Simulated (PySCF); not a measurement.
# AlH3S (SMILES [AlH2][SH]) at CCSD(T)/STO-6G

Aim: the vertical singlet–triplet gap of AlH3S at CCSD(T)/STO-6G, from 2 runs. 

The results are computed with PySCF 2.14.0.

13 further runs of the same task are left out: 1 that didn't finish, 12 set aside as unsound or not needed.

## (1) The molecule

AlH3S: 5 atoms, total charge 0, spin state singlet. As SMILES, `[AlH2][SH]`. The coordinates come from a PBE0-D4/def2-TZVP relaxation.

Bond lengths: Al1–S2 2.181 Å, Al1–H3 1.579 Å, Al1–H4 1.581 Å, S2–H5 1.344 Å. Angles: Al1–S2–H5 93.7°, S2–Al1–H3 116.5°, S2–Al1–H4 118.9°, H3–Al1–H4 124.6°.

## (2) A single-point energy at CCSD(T)/STO-6G

Contents of input.py:

```python
from pyscf import gto, cc

molecule = gto.M(
    atom='''
Al    -1.164260    -0.121320    -0.343363
S      2.133690    -0.648365     2.072274
H     -3.744870    -1.228511     0.663483
H     -0.833558     1.315249    -2.941170
H      3.703296     0.543863     0.470542
''',
    charge=0,
    unit='bohr',
    verbose=3,
    basis='sto-6g',
    max_memory=1860,
)

myscf = molecule.RHF()
myscf.conv_tol = 1e-10
myscf.kernel()
if not myscf.converged:
    myscf = myscf.newton().run(myscf.mo_coeff, myscf.mo_occ)

mycc = cc.CCSD(myscf, frozen=10)
mycc.kernel()
e_t = mycc.ccsd_t()
etot = mycc.e_tot + e_t
print('Final energy', etot)
```

The run is started by

```bash
OMP_NUM_THREADS=1 python input.py
```

Output:

```text
converged SCF energy = -638.910380424016
E(CCSD) = -638.9882721594928  E_corr = -0.07789173547649975
CCSD(T) correction = -0.00118148186917631
Final energy -638.9894536413619
```

Wall time 2.7 s (1 thread of AMD EPYC 7R43 (Zen 3), shared host); peak memory 0.11 GiB.

## (3) The triplet at the same level

Contents of calc.py:

```python
from pyscf import gto, cc

mol = gto.M(
    atom='''
Al    -1.164260    -0.121320    -0.343363
S      2.133690    -0.648365     2.072274
H     -3.744870    -1.228511     0.663483
H     -0.833558     1.315249    -2.941170
H      3.703296     0.543863     0.470542
''',
    max_memory=1860,
    spin=2,
    verbose=3,
    basis='sto-6g',
    unit='bohr',
)

myscf = mol.UHF()
myscf.conv_tol = 1e-10
myscf.kernel()
if not myscf.converged:
    myscf = myscf.newton().run(myscf.mo_coeff, myscf.mo_occ)

mycc = cc.CCSD(myscf, frozen=10)
mycc.kernel()
e_t = mycc.ccsd_t()
e_tot = mycc.e_tot + e_t
print('Final energy', e_tot)
```

The run is started by

```bash
OMP_NUM_THREADS=1 python calc.py
```

Output:

```text
WARN: HOMO 0.205478410040715 >= LUMO -0.307840800676781

WARN: HOMO 0.0533167957705556 >= LUMO 0.0535006503704732

converged SCF energy = -638.666760028323  <S^2> = 2.0341503  2S+1 = 3.0226811
E(UCCSD) = -638.7359583035011  E_corr = -0.06919827517804272
UCCSD(T) correction = -0.000355640693674177
Final energy -638.7363139441948
```

Wall time 3 s (1 thread of AMD EPYC 7R43 (Zen 3), shared host); peak memory 0.11 GiB.

## (4) Results

At CCSD(T)/STO-6G, 10 core orbitals frozen:

| quantity | value |
| --- | --- |
| singlet: total energy | -638.98945 Eh |
| singlet: dipole moment (Hartree–Fock density) | 1.50 D |
| singlet: HOMO energy (Hartree–Fock orbitals) | -6.72 eV |
| singlet: LUMO energy (Hartree–Fock orbitals) | 8.61 eV |
| singlet: HOMO–LUMO gap (Hartree–Fock orbitals) | 15.33 eV |
| singlet: correlation energy (10 core orbitals frozen) | -79.1 mEh |
| singlet: (T) correction | -1.18 mEh |
| singlet: T1 diagnostic | 0.013 |
| triplet: total energy | -638.73631 Eh |
| triplet: dipole moment (Hartree–Fock density) | 5.76 D |
| triplet: HOMO energy (Hartree–Fock orbitals) (highest over α and β) | 0.44 eV |
| triplet: LUMO energy (Hartree–Fock orbitals) (lowest over α and β) | 2.20 eV |
| triplet: correlation energy (10 core orbitals frozen) | -69.6 mEh |
| triplet: (T) correction | -0.36 mEh |
| triplet: ⟨S²⟩ of the reference determinant | 2.034 |
| triplet: T1 diagnostic | 0.010 |
| vertical energy of the triplet above the singlet | 6.888 eV |

At this shape the triplet lies 6.89 eV (665 kJ/mol) above the singlet. In a minimal basis such a difference can be off by several eV, whatever the method. The triples (singlet) make up 1.5 % of the correlation energy. Mulliken charges (triplet) of the mean-field density run from -0.30 on H3 to +0.32 on Al1. The triples (triplet) make up 0.5 % of the correlation energy.
